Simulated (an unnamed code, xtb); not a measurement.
One start relaxed at several levels (xtb for GFN2-xTB, else the unnamed code in def2-TZVP; correlated levels with the program's default frozen cores; the unnamed code runs restricted): hydrogen isocyanide (intended: SMILES [C-]#[NH+]), every atom displaced at random, sigma 0.40 A.

```xyz
3

C     -0.2627     0.8368    -0.6951
N      0.1706     0.0374    -0.1214
H      0.0921    -0.8742     0.8165
```
Charge 0, spin multiplicity 1.

Bonds are judged by distance (1.2 times the sum of covalent radii, 1.32 for bridging hydrogen, 1.5 where pieces are held stiffly; atoms across a flat four-ring of two O, N, S or halogen bridges, and doubly bridged s-block atoms, are not joined).

| level | first stationary point | lowering from it (kcal/mol) | final structure | point group | C–N bonds (Å) | N–H bonds (Å) | lowest mode (cm⁻¹) | rough cost (core-s, shared machine) |
|---|---|---|---|---|---|---|---|---|
| GFN2-xTB | minimum | 0.0 | same bonds | C∞v | 1.158 | 0.998 | 594 | - |
| HF | minimum | 0.0 | same bonds | C∞v | 1.145 | 0.983 | 541 | 9 |
| MP2 | minimum | 0.0 | same bonds | C∞v | 1.175 | 0.999 | 482 | 30 |
| CCSD(T) | minimum | 0.0 | same bonds | C∞v | 1.174 | 1.000 | 450 | 200 |

GFN2-xTB: Another start of this set ends 20.0 kcal/mol lower at this level (C#N; C∞v).
HF: Another start of this set ends 10.6 kcal/mol lower at this level (C#N; C∞v).
MP2: Another start of this set ends 18.5 kcal/mol lower at this level (C#N; C∞v).
CCSD(T): Another start of this set ends 15.5 kcal/mol lower at this level (C#N; C∞v).
